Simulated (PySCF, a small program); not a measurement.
Starting guesses with DIIS over 6 matrices: SCF starting guesses in the sto-3g basis, for LiF, spin multiplicity 1. Computed by a small program with PySCF. RHF with one setting changed at a time; a run stops when the energy changes by less than 1e-09 hartree and the error matrix is below 1e-5. Starts: the lowest orbitals of the core Hamiltonian, of the Wolfsberg-Helmholz matrix (K = 1.75), projected atomic densities, random orbitals, and the highest orbitals of the core Hamiltonian (a deliberately bad start).

Geometry (angstrom):

| atom | x | y | z |
|---|---|---|---|
| Li | 0.0000 | 0.0000 | 0.0000 |
| F | 0.0000 | 0.0000 | 2.6190 |

lowest restricted solution found by these runs and by PySCF = -105.208458 hartree

Largest element of the error matrix X^T (FDS - SDF) X:

| iteration | core | Wolfsberg-Helmholz | atomic densities | random | highest core orbitals |
|---|---|---|---|---|---|
| 1 | 2.2e-01 | 3.7e-01 | 3.3e-01 | 1.8e+01 | 7.4e-02 |
| 2 | 1.9e+00 | 2.3e+00 | 1.8e-01 | 1.6e-01 | 4.0e-01 |
| 3 | 6.4e-02 | 7.7e-02 | 6.0e-02 | 2.0e+00 | 3.3e-01 |
| 4 | 7.6e-02 | 6.0e-02 | 3.1e-02 | 3.4e-01 | 2.3e-01 |
| 5 | 8.8e-02 | 2.4e-02 | 8.1e-03 | 4.3e-01 | 2.6e-01 |
| 6 | 9.5e-02 | 1.8e-02 | 5.1e-03 | 7.2e-01 | 2.9e-01 |
| 8 | 1.8e-02 | 2.4e-03 | 6.4e-04 | 8.6e-02 | 1.8e+00 |
| 10 | 2.7e-03 | 5.9e-05 | 3.2e-05 | 9.9e-03 | 8.6e-02 |
| 14 | - | - | - | 2.4e-03 | 4.1e-02 |
| 20 | - | - | - | - | 5.1e-06 |

How each run ends:

| run | iterations | E (hartree) | state |
|---|---|---|---|
| core | 13 | -105.208457 | lowest found |
| Wolfsberg-Helmholz | 12 | -105.208457 | lowest found |
| atomic densities | 12 | -105.208457 | lowest found |
| random | 18 | -105.208457 | lowest found |
| highest core orbitals | 21 | -105.208457 | lowest found |

What does the comparison show, and why?

5 of 5 runs reach the lowest restricted solution found, in 12 to 21 iterations (fastest: Wolfsberg-Helmholz, atomic densities). The first errors are 2e-01, 4e-01, 3e-01, 2e+01, 7e-02; the deliberately bad start has the smallest one, so a small first error does not mark a good start. The restricted reference is unstable here: a spin-polarised solution lies 0.1059 hartree lower (PySCF), so results built on it describe a poor reference.

Time and hardware: one of the runs behind this, made with a small program (2 atoms in its input), took 0.72 s on one thread of Intel Xeon at 2.6 GHz. The host was shared with other jobs, which can slow a run.
